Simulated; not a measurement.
We consider 2H MoSe2, described by r²SCAN+rVV10 (PAW).

Run with plane-wave cutoff 560 eV, 12×12×4 k mesh (along the axes of the cell as run), Fermi–Dirac smearing 0.01 eV, no spin polarisation, scalar-relativistic PAW data made under PBE.

Results at a series of volumes:

```
V (Å³/atom)  E − E_lowest (meV/atom)  P (GPa)
-----------  -----------------------  -------
19.822                          4.70    1.993
20.235                          1.07    0.870
20.648                          0.00    0.007
21.061                          0.90   -0.660
21.474                          3.26   -1.138
```

### Question
What bulk modulus B0 and pressure derivative B′ does a third-order Birch–Murnaghan fit give?

### Answer
V0 = 20.648 Å³/atom, B0 = 38.0 GPa, B′ = 12.8 (fit to the energies at full precision).

Shape and atoms are relaxed at each volume.

Note: the bulk modulus comes from volumes at which shape and atoms were relaxed.

Computing time: about 22 core-minutes (a rough figure).
